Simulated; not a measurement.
Molecular dynamics of BClH$_{4}$O

Input file:

```yaml
crystal:
  periodic: [false, false, false]
  atoms:
    - { symbol: B, position_ang: [-0.060118, 0.237562, 0.123245] }
    - { symbol: O, position_ang: [-0.050712, -0.125699, 1.636587] }
    - { symbol: H, position_ang: [-0.967585, -0.309016, 1.898958] }
    - { symbol: H, position_ang: [0.966837, -0.043927, -0.432379] }
    - { symbol: Cl, position_ang: [-1.619408, -0.169205, -0.687368] }
    - { symbol: H, position_ang: [-0.034641, 1.581343, 0.33388] }
    - { symbol: H, position_ang: [-0.062273, 1.090241, 1.247675] }
basis:
  gaussian: { orbitals: def2-SVP }
hamiltonian:
  xc: r2scan
md:
  timestep: 0.5
  n_steps: 200
  ensemble: nve
  temperature: 100.0
  initial_velocities: maxwell_boltzmann
  seed: 10559
```

Command:

```bash
$ dft run input.yaml --threads 1 --pin off --max-ram 2048MiB --backend cpu --events-out ev --progress --plain --runs-dir out
```

It starts at the highest image of a converged band, a first-order saddle point between two minima.

Output, in part (one step line in 3, the closing report, with atoms numbered from 0):

```
md step     0: t =     0.00 fs  T =   100.0 K  F+E_penalty+E_count = -15302.70241635 eV  E_kin = 0.064630 eV  conserved = -15302.63778635 eV  (25 SCF iters)
md step     3: t =     1.50 fs  T =    79.0 K  F+E_penalty+E_count = -15302.68874821 eV  E_kin = 0.051085 eV  conserved = -15302.63766352 eV  (30 SCF iters)
md step     6: t =     3.00 fs  T =    41.7 K  F+E_penalty+E_count = -15302.66440546 eV  E_kin = 0.026945 eV  conserved = -15302.63746092 eV  (31 SCF iters)
md step     9: t =     4.50 fs  T =    27.5 K  F+E_penalty+E_count = -15302.65524904 eV  E_kin = 0.017791 eV  conserved = -15302.63745805 eV  (30 SCF iters)
md step    12: t =     6.00 fs  T =    39.1 K  F+E_penalty+E_count = -15302.66282308 eV  E_kin = 0.025242 eV  conserved = -15302.63758156 eV  (30 SCF iters)
md step    15: t =     7.50 fs  T =    51.6 K  F+E_penalty+E_count = -15302.67102973 eV  E_kin = 0.033364 eV  conserved = -15302.63766542 eV  (31 SCF iters)
md step    18: t =     9.00 fs  T =    47.2 K  F+E_penalty+E_count = -15302.66811829 eV  E_kin = 0.030508 eV  conserved = -15302.63761043 eV  (31 SCF iters)
md step    21: t =    10.50 fs  T =    35.8 K  F+E_penalty+E_count = -15302.66061445 eV  E_kin = 0.023139 eV  conserved = -15302.63747559 eV  (31 SCF iters)
md step    24: t =    12.00 fs  T =    42.1 K  F+E_penalty+E_count = -15302.66466234 eV  E_kin = 0.027186 eV  conserved = -15302.63747605 eV  (31 SCF iters)
md step    27: t =    13.50 fs  T =    67.3 K  F+E_penalty+E_count = -15302.68103511 eV  E_kin = 0.043477 eV  conserved = -15302.63755767 eV  (31 SCF iters)
md step    30: t =    15.00 fs  T =    96.1 K  F+E_penalty+E_count = -15302.69967624 eV  E_kin = 0.062079 eV  conserved = -15302.63759773 eV  (31 SCF iters)
md step    33: t =    16.50 fs  T =   119.6 K  F+E_penalty+E_count = -15302.71492125 eV  E_kin = 0.077326 eV  conserved = -15302.63759482 eV  (26 SCF iters)
md step    36: t =    18.00 fs  T =   142.6 K  F+E_penalty+E_count = -15302.72959388 eV  E_kin = 0.092163 eV  conserved = -15302.63743129 eV  (30 SCF iters)
md step    39: t =    19.50 fs  T =   201.3 K  F+E_penalty+E_count = -15302.76731223 eV  E_kin = 0.130072 eV  conserved = -15302.63724043 eV  (30 SCF iters)
md step    42: t =    21.00 fs  T =   333.0 K  F+E_penalty+E_count = -15302.85276657 eV  E_kin = 0.215229 eV  conserved = -15302.63753803 eV  (30 SCF iters)
md step    45: t =    22.50 fs  T =   497.8 K  F+E_penalty+E_count = -15302.95960879 eV  E_kin = 0.321711 eV  conserved = -15302.63789770 eV  (30 SCF iters)
md step    48: t =    24.00 fs  T =   681.5 K  F+E_penalty+E_count = -15303.07759892 eV  E_kin = 0.440450 eV  conserved = -15302.63714864 eV  (30 SCF iters)
md step    51: t =    25.50 fs  T =   969.1 K  F+E_penalty+E_count = -15303.26496388 eV  E_kin = 0.626355 eV  conserved = -15302.63860888 eV  (27 SCF iters)
md step    54: t =    27.00 fs  T =  1144.4 K  F+E_penalty+E_count = -15303.37831903 eV  E_kin = 0.739609 eV  conserved = -15302.63870962 eV  (28 SCF iters)
md step    57: t =    28.50 fs  T =  1194.9 K  F+E_penalty+E_count = -15303.40987468 eV  E_kin = 0.772278 eV  conserved = -15302.63759625 eV  (27 SCF iters)
md step    60: t =    30.00 fs  T =  1328.6 K  F+E_penalty+E_count = -15303.49674046 eV  E_kin = 0.858665 eV  conserved = -15302.63807581 eV  (28 SCF iters)
md step    63: t =    31.50 fs  T =  1456.0 K  F+E_penalty+E_count = -15303.58010261 eV  E_kin = 0.941043 eV  conserved = -15302.63906010 eV  (28 SCF iters)
md step    66: t =    33.00 fs  T =  1400.4 K  F+E_penalty+E_count = -15303.54260226 eV  E_kin = 0.905048 eV  conserved = -15302.63755409 eV  (29 SCF iters)
md step    69: t =    34.50 fs  T =  1327.9 K  F+E_penalty+E_count = -15303.49638194 eV  E_kin = 0.858205 eV  conserved = -15302.63817742 eV  (28 SCF iters)
md step    72: t =    36.00 fs  T =  1179.4 K  F+E_penalty+E_count = -15303.40058522 eV  E_kin = 0.762247 eV  conserved = -15302.63833831 eV  (28 SCF iters)
md step    75: t =    37.50 fs  T =   960.3 K  F+E_penalty+E_count = -15303.25774937 eV  E_kin = 0.620630 eV  conserved = -15302.63711960 eV  (29 SCF iters)
md step    78: t =    39.00 fs  T =   887.2 K  F+E_penalty+E_count = -15303.21106626 eV  E_kin = 0.573373 eV  conserved = -15302.63769304 eV  (28 SCF iters)
md step    81: t =    40.50 fs  T =   855.0 K  F+E_penalty+E_count = -15303.19117101 eV  E_kin = 0.552563 eV  conserved = -15302.63860755 eV  (28 SCF iters)
md step    84: t =    42.00 fs  T =   722.7 K  F+E_penalty+E_count = -15303.10401844 eV  E_kin = 0.467062 eV  conserved = -15302.63695637 eV  (28 SCF iters)
md step    87: t =    43.50 fs  T =   687.7 K  F+E_penalty+E_count = -15303.08266554 eV  E_kin = 0.444475 eV  conserved = -15302.63819041 eV  (29 SCF iters)
md step    90: t =    45.00 fs  T =   616.4 K  F+E_penalty+E_count = -15303.03625186 eV  E_kin = 0.398350 eV  conserved = -15302.63790209 eV  (28 SCF iters)
md step    93: t =    46.50 fs  T =   541.5 K  F+E_penalty+E_count = -15302.98704838 eV  E_kin = 0.349968 eV  conserved = -15302.63708017 eV  (28 SCF iters)
md step    96: t =    48.00 fs  T =   608.9 K  F+E_penalty+E_count = -15303.03146049 eV  E_kin = 0.393518 eV  conserved = -15302.63794222 eV  (29 SCF iters)
md step    99: t =    49.50 fs  T =   668.8 K  F+E_penalty+E_count = -15303.07057521 eV  E_kin = 0.432262 eV  conserved = -15302.63831360 eV  (28 SCF iters)
md step   102: t =    51.00 fs  T =   681.1 K  F+E_penalty+E_count = -15303.07718680 eV  E_kin = 0.440220 eV  conserved = -15302.63696705 eV  (27 SCF iters)
md step   105: t =    52.50 fs  T =   797.3 K  F+E_penalty+E_count = -15303.15402885 eV  E_kin = 0.515307 eV  conserved = -15302.63872185 eV  (29 SCF iters)
md step   108: t =    54.00 fs  T =   795.7 K  F+E_penalty+E_count = -15303.15224382 eV  E_kin = 0.514253 eV  conserved = -15302.63799109 eV  (29 SCF iters)
md step   111: t =    55.50 fs  T =   771.1 K  F+E_penalty+E_count = -15303.13567881 eV  E_kin = 0.498337 eV  conserved = -15302.63734193 eV  (28 SCF iters)
md step   114: t =    57.00 fs  T =   848.9 K  F+E_penalty+E_count = -15303.18684995 eV  E_kin = 0.548641 eV  conserved = -15302.63820937 eV  (28 SCF iters)
md step   117: t =    58.50 fs  T =   873.8 K  F+E_penalty+E_count = -15303.20299508 eV  E_kin = 0.564745 eV  conserved = -15302.63824990 eV  (28 SCF iters)
md step   120: t =    60.00 fs  T =   830.7 K  F+E_penalty+E_count = -15303.17422809 eV  E_kin = 0.536880 eV  conserved = -15302.63734841 eV  (28 SCF iters)
md step   123: t =    61.50 fs  T =   812.7 K  F+E_penalty+E_count = -15303.16388420 eV  E_kin = 0.525274 eV  conserved = -15302.63860994 eV  (28 SCF iters)
md step   126: t =    63.00 fs  T =   684.5 K  F+E_penalty+E_count = -15303.08008527 eV  E_kin = 0.442402 eV  conserved = -15302.63768343 eV  (28 SCF iters)
md step   129: t =    64.50 fs  T =   594.4 K  F+E_penalty+E_count = -15303.02154922 eV  E_kin = 0.384148 eV  conserved = -15302.63740110 eV  (28 SCF iters)
md step   132: t =    66.00 fs  T =   606.5 K  F+E_penalty+E_count = -15303.03019966 eV  E_kin = 0.392006 eV  conserved = -15302.63819353 eV  (28 SCF iters)
md step   135: t =    67.50 fs  T =   573.6 K  F+E_penalty+E_count = -15303.00875397 eV  E_kin = 0.370729 eV  conserved = -15302.63802502 eV  (28 SCF iters)
md step   138: t =    69.00 fs  T =   520.8 K  F+E_penalty+E_count = -15302.97386660 eV  E_kin = 0.336599 eV  conserved = -15302.63726743 eV  (28 SCF iters)
md step   141: t =    70.50 fs  T =   528.6 K  F+E_penalty+E_count = -15302.98009484 eV  E_kin = 0.341620 eV  conserved = -15302.63847499 eV  (28 SCF iters)
md step   144: t =    72.00 fs  T =   449.2 K  F+E_penalty+E_count = -15302.92795169 eV  E_kin = 0.290295 eV  conserved = -15302.63765650 eV  (28 SCF iters)
md step   147: t =    73.50 fs  T =   398.7 K  F+E_penalty+E_count = -15302.89519666 eV  E_kin = 0.257674 eV  conserved = -15302.63752224 eV  (28 SCF iters)
md step   150: t =    75.00 fs  T =   409.4 K  F+E_penalty+E_count = -15302.90282731 eV  E_kin = 0.264566 eV  conserved = -15302.63826133 eV  (28 SCF iters)
md step   153: t =    76.50 fs  T =   360.9 K  F+E_penalty+E_count = -15302.87102079 eV  E_kin = 0.233236 eV  conserved = -15302.63778479 eV  (28 SCF iters)
md step   156: t =    78.00 fs  T =   328.6 K  F+E_penalty+E_count = -15302.85006362 eV  E_kin = 0.212379 eV  conserved = -15302.63768422 eV  (28 SCF iters)
md step   159: t =    79.50 fs  T =   324.6 K  F+E_penalty+E_count = -15302.84801067 eV  E_kin = 0.209779 eV  conserved = -15302.63823189 eV  (28 SCF iters)
md step   162: t =    81.00 fs  T =   267.6 K  F+E_penalty+E_count = -15302.81053877 eV  E_kin = 0.172948 eV  conserved = -15302.63759045 eV  (28 SCF iters)
md step   165: t =    82.50 fs  T =   254.8 K  F+E_penalty+E_count = -15302.80228155 eV  E_kin = 0.164648 eV  conserved = -15302.63763397 eV  (28 SCF iters)
md step   168: t =    84.00 fs  T =   276.2 K  F+E_penalty+E_count = -15302.81666021 eV  E_kin = 0.178508 eV  conserved = -15302.63815233 eV  (26 SCF iters)
md step   171: t =    85.50 fs  T =   256.8 K  F+E_penalty+E_count = -15302.80352382 eV  E_kin = 0.165941 eV  conserved = -15302.63758324 eV  (28 SCF iters)
md step   174: t =    87.00 fs  T =   283.1 K  F+E_penalty+E_count = -15302.82076300 eV  E_kin = 0.182993 eV  conserved = -15302.63776989 eV  (28 SCF iters)
md step   177: t =    88.50 fs  T =   337.7 K  F+E_penalty+E_count = -15302.85627354 eV  E_kin = 0.218234 eV  conserved = -15302.63803915 eV  (29 SCF iters)
md step   180: t =    90.00 fs  T =   361.5 K  F+E_penalty+E_count = -15302.87141463 eV  E_kin = 0.233647 eV  conserved = -15302.63776725 eV  (29 SCF iters)
md step   183: t =    91.50 fs  T =   401.5 K  F+E_penalty+E_count = -15302.89720343 eV  E_kin = 0.259482 eV  conserved = -15302.63772118 eV  (29 SCF iters)
md step   186: t =    93.00 fs  T =   456.4 K  F+E_penalty+E_count = -15302.93307045 eV  E_kin = 0.294939 eV  conserved = -15302.63813132 eV  (28 SCF iters)
md step   189: t =    94.50 fs  T =   475.6 K  F+E_penalty+E_count = -15302.94503995 eV  E_kin = 0.307382 eV  conserved = -15302.63765765 eV  (28 SCF iters)
md step   192: t =    96.00 fs  T =   509.3 K  F+E_penalty+E_count = -15302.96732122 eV  E_kin = 0.329149 eV  conserved = -15302.63817270 eV  (29 SCF iters)
md step   195: t =    97.50 fs  T =   506.2 K  F+E_penalty+E_count = -15302.96503494 eV  E_kin = 0.327145 eV  conserved = -15302.63788988 eV  (28 SCF iters)
md step   198: t =    99.00 fs  T =   491.7 K  F+E_penalty+E_count = -15302.95562312 eV  E_kin = 0.317799 eV  conserved = -15302.63782406 eV  (28 SCF iters)
md step   200: t =   100.00 fs  T =   492.2 K  F+E_penalty+E_count = -15302.95583476 eV  E_kin = 0.318107 eV  conserved = -15302.63772768 eV  (27 SCF iters)
Total energy: -15302.95584269 eV, -562.3732545029 hartree
Atom 0 at     0.055747     0.454471    -0.626868 Å, force    -1.101306     0.755912     0.205948 eV/Å
Atom 1 at    -0.206749    -0.104974     2.135094 Å, force     0.663237    -1.079032    -0.554115 eV/Å
Atom 2 at    -1.045137    -0.621712     2.120126 Å, force     0.844057     0.350808    -0.183281 eV/Å
Atom 3 at     1.015028    -0.247767    -0.536632 Å, force     0.081451    -0.257889    -0.017717 eV/Å
Atom 4 at    -1.601370    -0.180345    -0.669938 Å, force     0.341993    -0.305460    -0.231660 eV/Å
Atom 5 at     0.048819     1.657318    -0.785554 Å, force     0.450978    -0.284802     0.102316 eV/Å
Atom 6 at     0.483302    -0.732533     1.769243 Å, force    -1.280410     0.820463     0.678509 eV/Å
Dipole moment:     0.084736    -0.353174     0.007904 e Å
```

All steps were run. The conserved energy stayed within 0.19 meV per atom of its start (net change 0.0083 meV per atom), so the integration is sound. The kinetic energy rose, since the run started high on the potential surface and went downhill. It ends in pieces (BClH2 + H2O), so much of that is their flight and rotation, not heat. A run of 0.1 ps of so small a system gives no equilibrium averages. The orbitals stay closed-shell, which can raise the energy where a bond breaks towards radicals; this wasn't checked here.

Between its relaxed ends the band would form B1–H6, O2–H7 and break H6–H7. These pairs go: B1–H6 1.36 → 1.21 Å, O2–H7 1.28 → 1.00 Å, H6–H7 1.04 → 3.53 Å. In the last frame they stand as after the step (other bonds may differ from the relaxed reactants and products). Also parted: B1–O2 1.56 → 2.83 Å, B1–H7 1.41 → 2.71 Å. It ends as BClH2 + H2O. Pairs count as bonded within 1.25 times the sum of covalent radii (0.12 Å more for H–H).

Last frame:

```xyz
7
Properties=species:S:1:pos:R:3
B 0.056 0.455 -0.627
O -0.207 -0.105 2.135
H -1.045 -0.622 2.120
H 1.015 -0.248 -0.537
Cl -1.601 -0.180 -0.670
H 0.049 1.657 -0.786
H 0.483 -0.733 1.769
```

The run took 9.2 min on 1 thread of Arm Neoverse V1, with other jobs on the host, peak memory 0.11 GiB.
